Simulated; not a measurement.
Input for the program: R-SVWN5/def2-TZVPPD on C2H3N (SMILES CC#N) with ghost functions. Files ending in .json are basis or fitting sets from the Basis Set Exchange.

Input:
```yaml
crystal:
  periodic: [false, false, false]
  atoms:
    - {symbol: C, position_ang: [-0.10657752, 1.24648874, 3.19253567]}
    - {symbol: C, position_ang: [0.70531042, 0.05945464, 2.98030236]}
    - {symbol: N, position_ang: [1.34495551, -0.87901294, 2.80358651]}
    - {symbol: H, position_ang: [0.51382760, 2.06666849, 3.55440597]}
    - {symbol: H, position_ang: [-0.57563707, 1.54459034, 2.25480776]}
    - {symbol: H, position_ang: [-0.88457378, 1.04336081, 3.92876337]}
basis:
  gaussian:
    orbitals: def2-TZVPPD.json
    ghost_atoms:
      - {symbol: N, position_ang: [-0.14951255, 0.12532483, -0.21558440]}
      - {symbol: N, position_ang: [0.21958874, -0.61510117, -0.92604463]}
hamiltonian:
  xc: {name: SVWN5}
scf: {lower_state_search: off}
```

The head of its log:

```
WARN dft: RAYON_NUM_THREADS=2 ignored (pool sized by the plan → 2); use --threads N
Functional definition: SVWN5
these checks for a lower state are left out or cut short: stability, starts, cluster_reference, orbital_swaps, neighbouring_geometries, increment
integrals: 0.12 GiB planned
1058 factors; their error is unknown
mean field: 1.02 GiB planned
mean field evaluation 1: about -3572.9911 eV, gradient 6.4e1 eV
mean field evaluation 2: about -3561.4961 eV, gradient 9.1e1 eV
```

Q: What total energy does the run end on?

A: -131.6276 hartree.
